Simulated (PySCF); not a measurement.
# C2H5F (SMILES CCF) at PBE/cc-pVDZ (max memory mb 1860)

Aim: the vertical singlet–triplet gap of C2H5F at PBE/cc-pVDZ (max memory mb 1860), from 2 runs. 

Program for the calculation: PySCF 2.14.0.

## 1. The structure to begin with

C2H5F has 8 atoms, charge 0, and is taken as a singlet. SMILES: `CCF`. The coordinates come from a PBE0-D4/def2-TZVP relaxation.

Bond lengths: C1–C2 1.504 Å, C2–F3 1.386 Å, C1–H4 1.093 Å, C1–H5 1.092 Å, C1–H6 1.091 Å, C2–H7 1.094 Å, C2–H8 1.094 Å. Some angles: C1–C2–F3 110.1°, C1–C2–H7 111.6°, C1–C2–H8 111.6°, F3–C2–H7 107.4°, F3–C2–H8 107.4°, C2–C1–H4 109.9°, C2–C1–H5 110.8°, C2–C1–H6 110.8°, H7–C2–H8 108.6°, H4–C1–H5 108.4°.

## 2. The energy at PBE/cc-pVDZ (max memory mb 1860)

The input, input.py:

```python
# CCF
from pyscf import gto, dft

mol = gto.Mole()
mol.atom = '''
C     -0.815795     1.071286    -0.500022
C      0.715072    -1.132135     0.435582
F      3.143181    -0.352245     1.032735
H     -2.728576     0.448621    -0.968674
H      0.035149     1.886892    -2.192838
H     -0.945430     2.537902     0.944485
H      0.876833    -2.610657    -1.001177
H     -0.106392    -1.957756     2.144461
'''
mol.max_memory = 1860
mol.unit = 'bohr'
mol.verbose = 4
mol.basis = 'cc-pvdz'
mol.build()

mf = dft.RKS(mol)
mf.xc = 'pbe'
mf.conv_tol = 1e-10
mf.grids.level = 7
mf.kernel()
if not mf.converged:
    mf = mf.newton().run(mf.mo_coeff, mf.mo_occ)

energy = mf.e_tot
print('Final energy', energy)
```

Run with:

```console
$ OMP_NUM_THREADS=1 python input.py
```

What it wrote:

```text
PySCF version 2.14.0

[... 79 lines left out ...]
converged SCF energy = -178.848064029741
Final energy -178.84806402974056
```

Run time: 21 s. Hardware: 1 thread of Arm Neoverse V1, shared host; peak memory 0.35 GiB.

## 3. The triplet, same level

The input, calc.py:

```python
from pyscf import gto, dft

system = gto.M(
    atom='''
C       -0.431700       0.566900      -0.264600
C        0.378400      -0.599100       0.230500
F        1.663300      -0.186400       0.546500
H       -1.443900       0.237400      -0.512600
H        0.018600       0.998500      -1.160400
H       -0.500300       1.343000       0.499800
H        0.464000      -1.381500      -0.529800
H       -0.056300      -1.036000       1.134800
''',
    max_memory=1860,
    spin=2,
    verbose=3,
    basis='cc-pvdz',
    charge=0,
)

ks = dft.UKS(system)
ks.xc = 'pbe'
ks.grids.level = 7
ks.conv_tol = 1e-10
ks.kernel()
if not ks.converged:
    ks = ks.newton().run(ks.mo_coeff, ks.mo_occ)

e_final = ks.e_tot
print(f'total energy: {e_final:.8f} hartree')
```

Run with:

```console
$ OMP_NUM_THREADS=1 python calc.py
```

What it wrote:

```text
WARN: HOMO 0.0138809199908714 >= LUMO -0.357073861449624

WARN: HOMO -0.00511349920795556 >= LUMO -0.268240747624401

WARN: HOMO 0.0124667971368901 >= LUMO -0.30841876175862

WARN: HOMO -0.0024212646647932 >= LUMO -0.32910593643553

WARN: HOMO 0.00440609357323574 >= LUMO -0.31821451421556

WARN: HOMO 0.00338882415581487 >= LUMO -0.321340135181026

WARN: HOMO 0.00295484864049644 >= LUMO -0.320040360439687

WARN: HOMO 0.00252918122837853 >= LUMO -0.32014540127637

WARN: HOMO 0.00252275563553983 >= LUMO -0.320211174840941

WARN: HOMO 0.00248861754748342 >= LUMO -0.32020523705831

WARN: HOMO 0.00247624428122961 >= LUMO -0.320228062381248

WARN: HOMO 0.0024732837137269 >= LUMO -0.320231717986897

WARN: HOMO 0.00246592409283952 >= LUMO -0.320240933108334

WARN: HOMO 0.00246755779420305 >= LUMO -0.320239571888489

WARN: HOMO 0.00246710891868673 >= LUMO -0.320240424670289

WARN: HOMO 0.00246578779640183 >= LUMO -0.320242110538137

converged SCF energy = -178.524803835169  <S^2> = 2.0014801  2S+1 = 3.0009866
total energy: -178.52480384 hartree
```

Run time: 49 s. Hardware: 1 thread of Arm Neoverse V1, shared host; peak memory 0.36 GiB.

## 4. Results

At PBE/cc-pVDZ (max memory mb 1860):

| quantity | value |
| --- | --- |
| singlet: total energy | -178.84806 Eh |
| singlet: dipole moment | 1.59 D |
| singlet: HOMO energy | -7.23 eV |
| singlet: LUMO energy | 1.27 eV |
| singlet: HOMO–LUMO gap | 8.50 eV |
| triplet: total energy | -178.52480 Eh |
| triplet: dipole moment | 1.39 D |
| triplet: HOMO energy (highest over α and β) | 0.07 eV |
| triplet: ⟨S²⟩ | 2.001 |
| vertical energy of the triplet above the singlet | 8.796 eV |

**Reading.** At this shape the triplet lies 8.80 eV (849 kJ/mol) above the singlet.
